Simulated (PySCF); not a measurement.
**wB97X/def2-SVPD run of C2H4O (SMILES CC=O)**

Aim: the vertical ionisation energy of C2H4O at wB97X/def2-SVPD, from 2 runs. The job is set up through a Python script.

The results are computed with PySCF 2.14.0.

3 further runs of the same task are left out: 3 set aside as unsound or not needed.

### 1 The molecule

C2H4O has 7 atoms, charge 0, and is taken as a singlet. As SMILES, `CC=O`. Geometry: relaxed at GFN2-xTB.

Bond lengths: C1–C2 1.499 Å, C2–O3 1.198 Å, C1–H4 1.089 Å, C1–H5 1.089 Å, C1–H6 1.085 Å, C2–H7 1.108 Å. Angles: C1–C2–O3 124.8°, C1–C2–H7 114.6°, O3–C2–H7 120.6°, C2–C1–H4 108.9°, C2–C1–H5 109.3°, C2–C1–H6 111.9°, H4–C1–H5 107.0°, H4–C1–H6 109.7°, H5–C1–H6 110.0°.

### 2 The energy at wB97X/def2-SVPD

The input, calc.py:

```python
from pyscf import gto, dft

molecule = gto.M(
    atom=[
    ('C', (-0.508020, 0.328100, -0.228290)),
    ('C', (0.673160, -0.419700, 0.312500)),
    ('O', (1.208210, -1.341800, -0.233890)),
    ('H', (-1.346990, -0.359890, -0.325590)),
    ('H', (-0.276690, 0.690390, -1.228750)),
    ('H', (-0.789060, 1.158230, 0.410870)),
    ('H', (1.039390, -0.055330, 1.293150)),
],
    basis='def2-svpd',
    verbose=3,
    max_memory=1860,
    charge=0,
)

myscf = dft.RKS(molecule, xc='wb97x')
myscf.grids.level = 5
myscf.conv_tol = 1e-10
myscf.kernel()
if not myscf.converged:
    myscf = myscf.newton().run(myscf.mo_coeff, myscf.mo_occ)

e_final = myscf.e_tot
print('Final energy', e_final)
```

Launch:

```bash
$ OMP_NUM_THREADS=1 python calc.py
```

The log of the run:

```text
converged SCF energy = -153.682196729619
Final energy -153.6821967296186
```

It took 33 s on 1 thread of Intel Xeon Platinum 8488C (Sapphire Rapids), shared host; peak memory 0.46 GiB.

### 3 The doublet cation, same level

The input, input.py:

```python
from pyscf import gto, dft

system = gto.Mole()
system.atom = '''
C     -0.960019     0.620019    -0.431406
C      1.272088    -0.793118     0.590539
O      2.283186    -2.535635    -0.441988
H     -2.545442    -0.680094    -0.615276
H     -0.522868     1.304648    -2.322001
H     -1.491107     2.188737     0.776432
H      1.964162    -0.104559     2.443699
'''
system.spin = 1
system.max_memory = 1860
system.unit = 'bohr'
system.charge = 1
system.verbose = 4
system.basis = 'def2-svpd'
system.build()

ks = dft.UKS(system, xc='wb97x')
ks.grids.level = 5
ks.conv_tol = 1e-10
ks.kernel()
if not ks.converged:
    ks = ks.newton().run(ks.mo_coeff, ks.mo_occ)

e_tot = ks.e_tot
print(f'total energy: {e_tot:.8f} hartree')
```

Launch:

```bash
$ OMP_NUM_THREADS=1 python input.py
```

The log of the run:

```text
PySCF version 2.14.0

[... 55 lines left out ...]
WARN: HOMO -0.326506190571165 >= LUMO -0.326506190571164
[... 58 lines left out ...]
converged SCF energy = -153.304504089344  <S^2> = 0.75869141  2S+1 = 2.0086726
total energy: -153.30450409 hartree
```

Wall time 52 s (1 thread of Intel Xeon Platinum 8488C (Sapphire Rapids), shared host); peak memory 0.48 GiB.

### 4 What came out

Level: wB97X/def2-SVPD.

| quantity | value |
| --- | --- |
| singlet C2H4O: total energy | -153.68220 Eh |
| singlet C2H4O: dipole moment | 2.89 D |
| singlet C2H4O: HOMO energy | -10.06 eV |
| singlet C2H4O: LUMO energy | 1.44 eV |
| singlet C2H4O: HOMO–LUMO gap | 11.50 eV |
| doublet cation: total energy | -153.30450 Eh |
| doublet cation: HOMO energy (highest over α and β) | -20.15 eV |
| doublet cation: LUMO energy (lowest over α and β) | -10.47 eV |
| doublet cation: ⟨S²⟩ | 0.759 |
| vertical ionisation energy (to the doublet cation) | 10.278 eV |

**Reading.** Removing an electron at fixed nuclei costs 10.28 eV (237 kcal/mol). The negative HOMO energy of the first species, 10.06 eV, lies 0.22 eV below that difference. Mulliken charges (doublet cation) run from +0.03 on H7 to +0.22 on C2; in a basis this large or diffuse they mean little.
